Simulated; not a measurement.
Input for the program: R-wB97X-V/def2-TZVPPD on CH5N (SMILES CN) with ghost functions, monomers drawn apart or pushed together. Files ending in .json are basis or fitting sets from the Basis Set Exchange.

Input:
```yaml
crystal:
  periodic: [false, false, false]
  atoms:
    - {symbol: C, position_ang: [-0.09199067, -1.09500229, 5.95591616]}
    - {symbol: N, position_ang: [0.82545976, -0.42575238, 5.00444072]}
    - {symbol: H, position_ang: [-0.93834385, -0.43676211, 6.14027829]}
    - {symbol: H, position_ang: [0.39914368, -1.33393297, 6.89996017]}
    - {symbol: H, position_ang: [-0.46164354, -2.00828247, 5.49454973]}
    - {symbol: H, position_ang: [1.19180866, 0.42998914, 5.41296209]}
    - {symbol: H, position_ang: [1.63032482, -1.01788306, 4.81741497]}
basis:
  gaussian:
    orbitals: def2-TZVPPD.json
    ghost_atoms:
      - {symbol: Al, position_ang: [-0.32761636, 0.59589039, 1.67060197]}
      - {symbol: H, position_ang: [-0.75494524, -0.86569892, 1.18550596]}
      - {symbol: H, position_ang: [0.92990965, 1.27227927, 0.95262748]}
      - {symbol: H, position_ang: [-1.49152111, 1.56324468, 2.18414292]}
hamiltonian:
  xc: {name: wB97X-V}
scf: {lower_state_search: off}
```

Problem. Predict the final total energy.

Solution. -95.8659 hartree.

Problem. How many basis functions does it have, and what does it roughly cost on one machine?

Solution. 258 functions; around 11 core-seconds (rough).
